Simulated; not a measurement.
Zero-point energy: B3LYP/6-31G* against CCSD(T) for 8 period-3 main-group species (kcal/mol; each level at its own relaxed geometries; where no basis is named, def2-TZVP; correlated levels with the program's default frozen cores; DFT functionals carry a dispersion term only where D3 is named; B3LYP without a tag has the VWN-RPA local term).

| species | quantity | B3LYP/6-31G* | CCSD(T) | B3LYP/6-31G* − CCSD(T) |
|---|---|---|---|---|
| CH4Si (silene, H2C=SiH2), singlet | harmonic zero-point energy | 25.26 | 25.05 | +0.21 |
| [AlH(OH)]+, singlet | harmonic zero-point energy | 11.61 | 12.02 | -0.41 |
| SiHCl, singlet | harmonic zero-point energy | 4.79 | 4.88 | -0.09 |
| disulfane, singlet | harmonic zero-point energy | 11.46 | 11.59 | -0.13 |
| BH2Cl, singlet | harmonic zero-point energy | 13.42 | 13.36 | +0.06 |
| [AlHCl]+, singlet | harmonic zero-point energy | 4.94 | 5.02 | -0.08 |
| [SiH2F]+, singlet | harmonic zero-point energy | 11.70 | 11.68 | +0.03 |
| SiH2, singlet | harmonic zero-point energy | 7.34 | 7.43 | -0.09 |

Over these rows B3LYP/6-31G* lies above CCSD(T) in 3 and below it in 5. Mean signed difference -0.06 kcal/mol (median -0.08), mean absolute 0.14 kcal/mol. Range: -0.41 ([AlH(OH)]+, singlet) to +0.21 (CH4Si, singlet); the mean absolute value is 1.2 % of the mean CCSD(T) value.

CCSD(T) is a level with limits of its own, so these are differences from it and not errors. How the rows were picked: each rests on the lowest structure that CCSD(T) found for a species, here main-group singlets alone, and only if it has the bonds drawn (isomer and cluster sets apart). 39 such values of this class stand on points that pass the checks (modes over 15 cm⁻¹, clear bonding, no singlet with degenerate open orbitals and, where defined, T1 under 0.022 for singlets or 0.03 for open shells and <S²> within 0.1 of the pure value); d metals and atoms beyond krypton are not taken. For 39 of them B3LYP/6-31G* reaches like points (same bonds, angles within 12°, torsions within 30°, angle sums at three-coordinate atoms within 8°) that pass too. These 8, one a species, are a random draw from those not tabulated elsewhere. Differences are taken before rounding.

CH4Si, singlet, SiHCl, singlet, SiH2, singlet: The log notes that the restricted HF determinant, a minimum among restricted ones, is lowered by spin polarisation, as is common in HF with low-lying triplets, stretched bonds or diradicals.
